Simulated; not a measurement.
Results of PBEsol (PAW) for chalcopyrite CdSnP2.

Numerical settings: plane-wave cutoff 520 eV, 8×8×8 k mesh, Fermi–Dirac smearing 0.01 eV, scalar-relativistic PAW data made under PBE.

On both sides of the equilibrium volume: at 24.554 Å³/atom the pressure is 1.36 GPa and the direct gap at Γ 0.445 eV; at 25.556 Å³/atom they are -1.24 GPa and 0.268 eV. The fitted bulk modulus is 64.9 GPa.

### Question
Work out the volume deformation potential of this gap and its pressure coefficient, in two ways.

### Answer
a_V = dE_g/d ln V = (0.268 − 0.445)/ln(25.556/24.554) = -4.43 eV. Since dP = −B d ln V, dE_g/dP = −a_V/B = 68 meV/GPa. Straight from the pressures: (0.445 − 0.268)/(1.36 − (-1.24)) = 68 meV/GPa. At this level and over this range the gap at Γ widens under pressure.

Spin–orbit coupling is not included.

Note: the relaxation could not lower the start's symmetry, so the cell can be a saddle point above a distorted one; the bulk modulus comes from volumes at which shape and atoms were relaxed.

The program is a first-principles code.
